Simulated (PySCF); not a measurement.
# CH3O− (SMILES C[O-]) at CCSD(T)/STO-3G

What is the vertical singlet–triplet gap of CH3O− at CCSD(T)/STO-3G? Input form: a Python script.

Program for the calculation: PySCF 2.14.0.

12 further runs of the same task are left out: 4 that didn't finish, 8 set aside as unsound or not needed.

### Step 1. The structure to begin with

CH3O−: 5 atoms, total charge -1, spin state singlet. SMILES: `C[O-]`. Geometry: relaxed at PBE0-D4/def2-TZVPD.

Bond lengths: C1–O2 1.328 Å, C1–H3 1.137 Å, C1–H4 1.137 Å, C1–H5 1.137 Å. Angles: O2–C1–H3 115.8°, O2–C1–H4 115.8°, O2–C1–H5 115.8°, H3–C1–H4 102.5°, H3–C1–H5 102.5°, H4–C1–H5 102.5°.

### Step 2. The energy at CCSD(T)/STO-3G

File calc.py:

```python
# C[O-]
from pyscf import gto, cc

mol = gto.Mole()
mol.atom = '''
C      0.044598    -0.035905    -0.010960
O      1.963425    -1.583968    -0.481691
H     -1.915993    -0.899132    -0.185193
H     -0.093163     1.693195    -1.279723
H      0.001134     0.825810     1.957378
'''
mol.charge = -1
mol.verbose = 4
mol.unit = 'bohr'
mol.max_memory = 1860
mol.basis = 'sto-3g'
mol.build()

calc0 = mol.RHF()
calc0.conv_tol = 1e-10
calc0.kernel()
if not calc0.converged:
    calc0 = calc0.newton().run(calc0.mo_coeff, calc0.mo_occ)

mycc = cc.CCSD(calc0, frozen=2)
mycc.kernel()
e_t = mycc.ccsd_t()
energy = mycc.e_tot + e_t
print('E = %.10f Eh' % energy)
```

Started as:

```console
$ OMP_NUM_THREADS=1 python calc.py
```

Log:

```text
PySCF version 2.14.0

[INPUT] num. atoms = 5
[INPUT] num. electrons = 18
[INPUT] charge = -1
[INPUT] spin (= nelec alpha-beta = 2S) = 0
[INPUT] symmetry False subgroup None
[INPUT] Mole.unit = bohr
[INPUT] Symbol           X                Y                Z      unit          X                Y                Z       unit  Magmom
[INPUT]  1 C      0.023600245253  -0.019000107758  -0.005799782232 AA    0.044598000000  -0.035905000000  -0.010960000000 Bohr   0.0
[INPUT]  2 O      1.038999765351  -0.838199768427  -0.254899899905 AA    1.963425000000  -1.583968000000  -0.481691000000 Bohr   0.0
[INPUT]  3 H     -1.013899831882  -0.475800164009  -0.097999915222 AA   -1.915993000000  -0.899132000000  -0.185193000000 Bohr   0.0
[INPUT]  4 H     -0.049299736501   0.896000207644  -0.677200247890 AA   -0.093163000000   1.693195000000  -1.279723000000 Bohr   0.0
[INPUT]  5 H      0.000600086957   0.436999832550   1.035799830756 AA    0.001134000000   0.825810000000   1.957378000000 Bohr   0.0

nuclear repulsion = 34.4689736425406
number of shells = 9
number of NR pGTOs = 39
number of NR cGTOs = 13
basis = sto-3g
ecp = {}

******** <class 'pyscf.scf.hf.RHF'> ********
method = RHF
initial guess = minao
damping factor = 0
level_shift factor = 0
DIIS = <class 'pyscf.scf.diis.CDIIS'>
diis_start_cycle = 1
diis_space = 8
diis_damp = 0
SCF conv_tol = 1e-10
SCF conv_tol_grad = None
SCF max_cycles = 50
direct_scf = True
direct_scf_tol = 1e-13
Set gradient conv threshold to 1e-05
Initial guess from minao.
init E= -112.816365412746
  HOMO = -0.248629892277296  LUMO = 0.536748926587598  gap/eV = 21.37125
cycle= 1 E= -112.568661202111  delta_E= 0.248  |g|= 0.57  |ddm|= 2.61
  HOMO = 0.33802773522212  LUMO = 0.928205507535487  gap/eV = 16.05956
cycle= 2 E= -112.691326895722  delta_E= -0.123  |g|= 0.181  |ddm|= 1.26
  HOMO = 0.168125002045958  LUMO = 0.993153382057537  gap/eV = 22.45017
cycle= 3 E= -112.703277059335  delta_E= -0.012  |g|= 0.0441  |ddm|= 0.324
  HOMO = 0.153565030825942  LUMO = 0.982462336351417  gap/eV = 22.55544
cycle= 4 E= -112.704304963603  delta_E= -0.00103  |g|= 0.0131  |ddm|= 0.0872
  HOMO = 0.15795565886768  LUMO = 0.985864745839649  gap/eV = 22.52855
cycle= 5 E= -112.704441443933  delta_E= -0.000136  |g|= 0.00153  |ddm|= 0.0457
  HOMO = 0.15777207589567  LUMO = 0.985766544309854  gap/eV = 22.53088
cycle= 6 E= -112.704442930323  delta_E= -1.49e-06  |g|= 0.000141  |ddm|= 0.0054
  HOMO = 0.157673922526471  LUMO = 0.985779688098022  gap/eV = 22.53391
cycle= 7 E= -112.704442940794  delta_E= -1.05e-08  |g|= 2.07e-05  |ddm|= 0.000447
  HOMO = 0.157686644707676  LUMO = 0.985776711630071  gap/eV = 22.53348
cycle= 8 E= -112.704442941128  delta_E= -3.34e-10  |g|= 1.65e-06  |ddm|= 8.39e-05
  HOMO = 0.157685859239197  LUMO = 0.985777024622783  gap/eV = 22.53351
cycle= 9 E= -112.70444294113  delta_E= -1.99e-12  |g|= 2.57e-07  |ddm|= 5.42e-06
  HOMO = 0.157685989140297  LUMO = 0.985776966195524  gap/eV = 22.53350
Extra cycle  E= -112.70444294113  delta_E= 5.68e-14  |g|= 8.83e-08  |ddm|= 5.71e-07
converged SCF energy = -112.70444294113

******** <class 'pyscf.cc.ccsd.CCSD'> ********
CC2 = 0
CCSD nocc = 7, nmo = 11
frozen orbitals 2
max_cycle = 50
direct = 0
conv_tol = 1e-07
conv_tol_normt = 1e-05
diis_space = 6
diis_start_cycle = 0
diis_start_energy_diff = 1e+09
Init t2, MP2 energy = -112.786705332255  E_corr(MP2) -0.0822623911250096
Init E_corr(CCSD) = -0.0822623911250129
cycle = 1  E_corr(CCSD) = -0.0966687118538418  dE = -0.0144063207  norm(t1,t2) = 0.0529175
cycle = 2  E_corr(CCSD) = -0.103869729323034  dE = -0.00720101747  norm(t1,t2) = 0.0177137
cycle = 3  E_corr(CCSD) = -0.105593967484402  dE = -0.00172423816  norm(t1,t2) = 0.00915614
cycle = 4  E_corr(CCSD) = -0.107204384926092  dE = -0.00161041744  norm(t1,t2) = 0.00359908
cycle = 5  E_corr(CCSD) = -0.107089878436361  dE = 0.00011450649  norm(t1,t2) = 0.000833027
cycle = 6  E_corr(CCSD) = -0.107087872832612  dE = 2.00560375e-06  norm(t1,t2) = 0.000144146
cycle = 7  E_corr(CCSD) = -0.107086071607441  dE = 1.80122517e-06  norm(t1,t2) = 4.4338e-05
cycle = 8  E_corr(CCSD) = -0.107085202915985  dE = 8.68691456e-07  norm(t1,t2) = 9.92286e-06
cycle = 9  E_corr(CCSD) = -0.107085035188834  dE = 1.67727152e-07  norm(t1,t2) = 2.65959e-06
cycle = 10  E_corr(CCSD) = -0.107084982790899  dE = 5.23979349e-08  norm(t1,t2) = 3.33224e-07
CCSD converged
E(CCSD) = -112.8115279239207  E_corr = -0.1070849827908988
CCSD(T) correction = -0.00298806348105915
E = -112.8145159874 Eh
```

Run time: 0.93 s. Hardware: 1 thread of Arm Neoverse V1, shared host; peak memory 0.12 GiB.

### Step 3. The triplet at the same level

File geometry.xyz:

```xyz
5
CH3O
C      0.023600    -0.019000    -0.005800
O      1.039000    -0.838200    -0.254900
H     -1.013900    -0.475800    -0.098000
H     -0.049300     0.896000    -0.677200
H      0.000600     0.437000     1.035800
```

File run.py:

```python
from pyscf import gto, cc

mol = gto.Mole()
mol.atom = 'geometry.xyz'
mol.verbose = 4
mol.max_memory = 1860
mol.spin = 2
mol.charge = -1
mol.basis = 'sto-3g'
mol.build()

mf = mol.ROHF()
mf.conv_tol = 1e-10
mf.kernel()
if not mf.converged:
    mf = mf.newton().run(mf.mo_coeff, mf.mo_occ)

mycc = cc.CCSD(mf, frozen=2)
mycc.kernel()
e_t = mycc.ccsd_t()
e_final = mycc.e_tot + e_t
print('E(%s) = %.9f' % ('CCSD(T)', e_final))
```

Started as:

```console
$ OMP_NUM_THREADS=1 python run.py
```

Log:

```text
PySCF version 2.14.0

[INPUT] num. atoms = 5
[INPUT] num. electrons = 18
[INPUT] charge = -1
[INPUT] spin (= nelec alpha-beta = 2S) = 2
[INPUT] symmetry False subgroup None
[INPUT] Mole.unit = angstrom
[INPUT] Symbol           X                Y                Z      unit          X                Y                Z       unit  Magmom
[INPUT]  1 C      0.023600000000  -0.019000000000  -0.005800000000 AA    0.044597536540  -0.035904796367  -0.010960411522 Bohr   0.0
[INPUT]  2 O      1.039000000000  -0.838200000000  -0.254900000000 AA    1.963425443423  -1.583968437610  -0.481691189152 Bohr   0.0
[INPUT]  3 H     -1.013900000000  -0.475800000000  -0.098000000000 AA   -1.915993317697  -0.899131690068  -0.185193160207 Bohr   0.0
[INPUT]  4 H     -0.049300000000   0.896000000000  -0.677200000000 AA   -0.093163497941   1.693194607610  -1.279722531555 Bohr   0.0
[INPUT]  5 H      0.000600000000   0.437000000000   1.035800000000 AA    0.001133835675   0.825810316435   1.957378319824 Bohr   0.0

nuclear repulsion = 34.4689651568792
number of shells = 9
number of NR pGTOs = 39
number of NR cGTOs = 13
basis = sto-3g
ecp = {}

******** <class 'pyscf.scf.rohf.ROHF'> ********
method = ROHF
initial guess = minao
damping factor = 0
level_shift factor = 0
DIIS = <class 'pyscf.scf.diis.CDIIS'>
diis_start_cycle = 1
diis_space = 8
diis_damp = 0
SCF conv_tol = 1e-10
SCF conv_tol_grad = None
SCF max_cycles = 50
direct_scf = True
direct_scf_tol = 1e-13
num. doubly occ = 8  num. singly occ = 2
Set gradient conv threshold to 1e-05
init E= -112.816364299826
  HOMO = 0.536748431543817  LUMO = 0.569872435969108  gap/eV = 0.90135
cycle= 1 E= -112.061934574075  delta_E= 0.754  |g|= 0.433  |ddm|= 3.47
  HOMO = 0.919825465802496  LUMO = 1.0121005608454  gap/eV = 2.51093
cycle= 2 E= -112.199250122519  delta_E= -0.137  |g|= 0.439  |ddm|= 2.58
  HOMO = 0.918395458661609  LUMO = 1.03257569351389  gap/eV = 3.10700
cycle= 3 E= -112.280616396073  delta_E= -0.0814  |g|= 0.136  |ddm|= 0.692
  HOMO = 0.885554886092699  LUMO = 1.02102184570248  gap/eV = 3.68624
cycle= 4 E= -112.309976507909  delta_E= -0.0294  |g|= 0.0794  |ddm|= 1.21
  HOMO = 0.904095295630451  LUMO = 1.02798812435517  gap/eV = 3.37130
cycle= 5 E= -112.335930041294  delta_E= -0.026  |g|= 0.0602  |ddm|= 1.46
  HOMO = 0.901654498606847  LUMO = 1.03806496903853  gap/eV = 3.71192
cycle= 6 E= -112.34636222035  delta_E= -0.0104  |g|= 0.0401  |ddm|= 1.38
  HOMO = 0.874213994475529  LUMO = 1.04241797752811  gap/eV = 4.57706
cycle= 7 E= -112.342249141761  delta_E= 0.00411  |g|= 0.0483  |ddm|= 0.812
  HOMO = 0.876482235464629  LUMO = 1.04961858936776  gap/eV = 4.71128
cycle= 8 E= -112.347140485388  delta_E= -0.00489  |g|= 0.016  |ddm|= 0.615
  HOMO = 0.875256906478138  LUMO = 1.05104605751476  gap/eV = 4.78347
cycle= 9 E= -112.347587826331  delta_E= -0.000447  |g|= 0.00238  |ddm|= 0.177
  HOMO = 0.876200263969389  LUMO = 1.05092531893631  gap/eV = 4.75451
cycle= 10 E= -112.347606117033  delta_E= -1.83e-05  |g|= 0.00172  |ddm|= 0.0434
  HOMO = 0.87565809356638  LUMO = 1.05089428394962  gap/eV = 4.76842
cycle= 11 E= -112.347614292405  delta_E= -8.18e-06  |g|= 0.00065  |ddm|= 0.0168
  HOMO = 0.875580234784933  LUMO = 1.05100586527408  gap/eV = 4.77357
cycle= 12 E= -112.347616731858  delta_E= -2.44e-06  |g|= 0.000476  |ddm|= 0.00567
  HOMO = 0.875670753442129  LUMO = 1.05094106134805  gap/eV = 4.76935
cycle= 13 E= -112.347618852459  delta_E= -2.12e-06  |g|= 0.000387  |ddm|= 0.00539
  HOMO = 0.875646238717019  LUMO = 1.05096671291737  gap/eV = 4.77071
cycle= 14 E= -112.347621556807  delta_E= -2.7e-06  |g|= 0.000294  |ddm|= 0.00682
  HOMO = 0.875662307069518  LUMO = 1.05098191761034  gap/eV = 4.77069
cycle= 15 E= -112.347623411205  delta_E= -1.85e-06  |g|= 0.000212  |ddm|= 0.00673
  HOMO = 0.875640729547878  LUMO = 1.05095335557996  gap/eV = 4.77050
cycle= 16 E= -112.347624464036  delta_E= -1.05e-06  |g|= 0.000107  |ddm|= 0.00775
  HOMO = 0.875642123295448  LUMO = 1.05096664791522  gap/eV = 4.77082
cycle= 17 E= -112.347624760034  delta_E= -2.96e-07  |g|= 2.19e-05  |ddm|= 0.00675
  HOMO = 0.875645559438792  LUMO = 1.05096751623387  gap/eV = 4.77075
cycle= 18 E= -112.347624761095  delta_E= -1.06e-09  |g|= 9.94e-06  |ddm|= 0.000261
  HOMO = 0.875647504139466  LUMO = 1.05096659898895  gap/eV = 4.77068
cycle= 19 E= -112.347624761552  delta_E= -4.56e-10  |g|= 4.86e-06  |ddm|= 0.000193
  HOMO = 0.875649595275121  LUMO = 1.05096724965193  gap/eV = 4.77064
cycle= 20 E= -112.347624761634  delta_E= -8.23e-11  |g|= 1.51e-06  |ddm|= 7.35e-05
  HOMO = 0.875650005880702  LUMO = 1.05096699032739  gap/eV = 4.77062
Extra cycle  E= -112.34762476164  delta_E= -5.91e-12  |g|= 9.33e-07  |ddm|= 1.52e-05
converged SCF energy = -112.34762476164

WARN: RCCSD method does not support ROHF method. ROHF object is converted to UHF object and UCCSD method is called.

******** <class 'pyscf.cc.uccsd.UCCSD'> ********
CC2 = 0
CCSD nocc = (np.int64(8), np.int64(6)), nmo = (11, 11)
frozen orbitals 2
max_cycle = 50
direct = 0
conv_tol = 1e-07
conv_tol_normt = 1e-06
diis_space = 6
diis_start_cycle = 0
diis_start_energy_diff = 1e+09
Init t2, MP2 energy = -0.0551689874966321
Init E_corr(UCCSD) = -0.0562282935104668
cycle = 1  E_corr(UCCSD) = -0.0710760137282424  dE = -0.0148477202  norm(t1,t2) = 0.0553181
cycle = 2  E_corr(UCCSD) = -0.076599439017454  dE = -0.00552342529  norm(t1,t2) = 0.0292649
cycle = 3  E_corr(UCCSD) = -0.0816495281423439  dE = -0.00505008912  norm(t1,t2) = 0.0192463
cycle = 4  E_corr(UCCSD) = -0.0818346923945123  dE = -0.000185164252  norm(t1,t2) = 0.0101737
cycle = 5  E_corr(UCCSD) = -0.0819337694694962  dE = -9.9077075e-05  norm(t1,t2) = 0.00708938
cycle = 6  E_corr(UCCSD) = -0.0822402081938535  dE = -0.000306438724  norm(t1,t2) = 0.00590333
cycle = 7  E_corr(UCCSD) = -0.0823095007215697  dE = -6.92925277e-05  norm(t1,t2) = 0.00355987
cycle = 8  E_corr(UCCSD) = -0.0824275413555343  dE = -0.000118040634  norm(t1,t2) = 0.00212733
cycle = 9  E_corr(UCCSD) = -0.0825000534904389  dE = -7.25121349e-05  norm(t1,t2) = 0.00171524
cycle = 10  E_corr(UCCSD) = -0.0825261873159675  dE = -2.61338255e-05  norm(t1,t2) = 0.00142657
cycle = 11  E_corr(UCCSD) = -0.0825261895463922  dE = -2.23042473e-09  norm(t1,t2) = 0.00102563
cycle = 12  E_corr(UCCSD) = -0.0825572792936206  dE = -3.10897472e-05  norm(t1,t2) = 0.00060566
cycle = 13  E_corr(UCCSD) = -0.0825819362451764  dE = -2.46569516e-05  norm(t1,t2) = 0.000334177
cycle = 14  E_corr(UCCSD) = -0.0825934473767756  dE = -1.15111316e-05  norm(t1,t2) = 0.000241169
cycle = 15  E_corr(UCCSD) = -0.0825975987067451  dE = -4.15132997e-06  norm(t1,t2) = 0.000157973
cycle = 16  E_corr(UCCSD) = -0.0825948024731251  dE = 2.79623362e-06  norm(t1,t2) = 0.000102699
cycle = 17  E_corr(UCCSD) = -0.0825952763235575  dE = -4.73850432e-07  norm(t1,t2) = 6.4721e-05
cycle = 18  E_corr(UCCSD) = -0.0825959005855684  dE = -6.24262011e-07  norm(t1,t2) = 3.6112e-05
cycle = 19  E_corr(UCCSD) = -0.0825957002578224  dE = 2.00327746e-07  norm(t1,t2) = 1.70866e-05
cycle = 20  E_corr(UCCSD) = -0.0825948869874872  dE = 8.13270335e-07  norm(t1,t2) = 9.89067e-06
cycle = 21  E_corr(UCCSD) = -0.0825944384485176  dE = 4.4853897e-07  norm(t1,t2) = 5.53166e-06
cycle = 22  E_corr(UCCSD) = -0.0825943638275183  dE = 7.46209993e-08  norm(t1,t2) = 3.19418e-06
cycle = 23  E_corr(UCCSD) = -0.0825943337033513  dE = 3.0124167e-08  norm(t1,t2) = 1.84356e-06
cycle = 24  E_corr(UCCSD) = -0.0825943362725018  dE = -2.56915052e-09  norm(t1,t2) = 1.2212e-06
cycle = 25  E_corr(UCCSD) = -0.0825943203390269  dE = 1.59334749e-08  norm(t1,t2) = 9.52535e-07
UCCSD converged
E(UCCSD) = -112.430219081979  E_corr = -0.0825943203390269
UCCSD(T) correction = -0.00139386687651458
E(CCSD(T)) = -112.431612949
```

Run time: 1.2 s. Hardware: 1 thread of Arm Neoverse V1, shared host; peak memory 0.12 GiB.

### Step 4. Outcome

Level: CCSD(T)/STO-3G, 2 core orbitals frozen.

```
                                                      quantity          value
                                         singlet: total energy  -112.81452 Eh
                  singlet: HOMO energy (Hartree–Fock orbitals)        4.29 eV
                  singlet: LUMO energy (Hartree–Fock orbitals)       26.82 eV
singlet: HOMO–LUMO gap (to an unbound level, set by the basis)       22.53 eV
          singlet: correlation energy (2 core orbitals frozen)     -110.1 mEh
                                       singlet: (T) correction      -2.99 mEh
                                        singlet: T1 diagnostic          0.015
                                         triplet: total energy  -112.43161 Eh
          triplet: correlation energy (2 core orbitals frozen)      -84.0 mEh
                                       triplet: (T) correction      -1.39 mEh
                    triplet: ⟨S²⟩ of the reference determinant          2.000
                                        triplet: T1 diagnostic          0.032
              vertical energy of the triplet above the singlet      10.419 eV
```

What this shows: At this shape the triplet lies 10.42 eV (1005 kJ/mol) above the singlet. For an anion a state so high probably lies above electron detachment. In a minimal basis such a difference can be off by several eV, whatever the method. The triples (singlet) make up 2.7 % of the correlation energy. The HOMO (singlet) lies at positive energy, 4.29 eV: the electron is unbound at this level or held by a compact basis; values depend on the basis. The triples (triplet) make up 1.7 % of the correlation energy. The HOMO (triplet) lies at positive energy, 23.83 eV: the electron is unbound at this level or held by a compact basis; values depend on the basis.
